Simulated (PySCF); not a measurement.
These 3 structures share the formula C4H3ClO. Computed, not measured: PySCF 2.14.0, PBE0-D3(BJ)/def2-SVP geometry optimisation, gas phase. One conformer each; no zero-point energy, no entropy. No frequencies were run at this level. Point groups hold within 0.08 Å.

Question: Rank from lowest to highest electronic energy at this level (kcal/mol).
A. `ClC1=COC=C1` (3-chlorofuran)
B. 2-chlorofuran, `ClC1=CC=CO1`
C. `CC#CC(=O)Cl`

Answer: B (0.0), A (0.5), C (24.1).

As drawn, the lowest has an aromatic ring, which the highest lacks; the highest has a C=O bond and a C≡C bond, which the lowest lacks. Neighbours under 2.5 kcal/mol apart (Clc1ccco1 and Clc1ccoc1) can change places with a better method, another conformer or zero-point energy.

| SMILES | E (Eh) | E rel (kcal/mol) | dipole (D) | point group | A, B, C (MHz) |
| --- | --- | --- | --- | --- | --- |
| Clc1ccco1 | -688.90452 | 0.0 | 1.48 | Cs | 9306, 2158, 1752 |
| Clc1ccoc1 | -688.90377 | 0.5 | 1.08 | Cs | 9381, 2034, 1671 |
| CC#CC(=O)Cl | -688.86605 | 24.1 | 4.30 | Cs | 6213, 1438, 1176 |

Q: As an exercise, what shares would exp(−E/RT) give at 500 K from these electronic energies alone (no entropy, no degeneracies)?

A: RT = 0.994 kcal/mol: Clc1ccco1 61.5 %, Clc1ccoc1 38.5 %, CC#CC(=O)Cl under 0.1 %.

Time and hardware: 3 timed runs behind this (PBE0-D3(BJ)/def2-SVP geometry optimisation; inputs of 9 atoms) took 25 to 33 s of wall time each, on one thread of Intel Xeon Platinum 8259CL (where recorded). Some hosts were shared, so the times are rough.
